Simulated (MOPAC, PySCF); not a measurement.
C5H5N, SMILES `c1ccncc1`, neutral singlet in the gas phase. 

Cartesian coordinates (Å):
SMILES: c1cccnc1
```xyz
11

C      0.1482     1.1722     0.1634
C      1.2236     0.3618    -0.1920
C      0.9939    -1.0028    -0.3705
N     -0.1989    -1.5728    -0.2193
C     -1.2208    -0.7912     0.1204
C     -1.1040     0.5842     0.3239
H      0.2841     2.2464     0.3132
H      2.2247     0.7767    -0.3294
H      1.8194    -1.6682    -0.6505
H     -2.1929    -1.2847     0.2388
H     -1.9774     1.1783     0.6020
```
Charge 0, multiplicity 1.

All levels are single points at this geometry (PBE0-D3(BJ)/def2-SVP); Pople sets use spherical d functions. Orbital energies aren't observables, and empty levels follow the basis.

PM3 in MOPAC gives gap (eV) = 10.09.

**Question.** Estimate the gap (eV) from each of these levels: PBE-D3(BJ)/def2-TZVP in PySCF; TPSSh-D3(BJ)/def2-TZVP in PySCF; B3LYP/3-21G in PySCF; BP86/6-31G* in PySCF; M06-2X/6-31G* in PySCF; PBE/6-31G* in PySCF; SVWN5/6-31G* in PySCF; HF/3-21G in PySCF; HF/STO-3G in PySCF; AM1 in MOPAC; PM6 in MOPAC; PM7 in MOPAC.

**Answer.** 
| level | gap (eV) |
|---|---|
| PBE-D3(BJ)/def2-TZVP in PySCF | 4.05 |
| TPSSh-D3(BJ)/def2-TZVP in PySCF | 5.32 |
| B3LYP/3-21G in PySCF | 6.06 |
| BP86/6-31G* in PySCF | 4.16 |
| M06-2X/6-31G* in PySCF | 8.99 |
| PBE/6-31G* in PySCF | 4.14 |
| SVWN5/6-31G* in PySCF | 4.00 |
| HF/3-21G in PySCF | 13.10 |
| HF/STO-3G in PySCF | 14.83 |
| AM1 in MOPAC | 10.17 |
| PM6 in MOPAC | 10.00 |
| PM7 in MOPAC | 10.03 |
